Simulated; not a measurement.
Species: C$_{4}$H$_{5}$N, SMILES `c1cc[nH]c1` (charge 0, multiplicity 1).

Q: Give a relaxed geometry from PBE0-D3(BJ)/def2-TZVP run with an electronic-structure code.

A: the end point of this relaxation (outside a Z-matrix the atoms follow the SMILES, hydrogens last).
Z-matrix (Å, degrees):
```
N
H 1 1.0030
C 1 1.3637 2 125.00
C 1 1.3637 2 125.00 3 180.00
C 4 1.3714 1 107.67 2 180.00
C 3 1.3714 1 107.67 2 -180.00
H 3 1.0779 1 121.32 2 0.00
H 4 1.0779 1 121.32 2 0.00
H 5 1.0786 4 125.75 8 0.00
H 6 1.0786 3 125.75 7 0.01
```
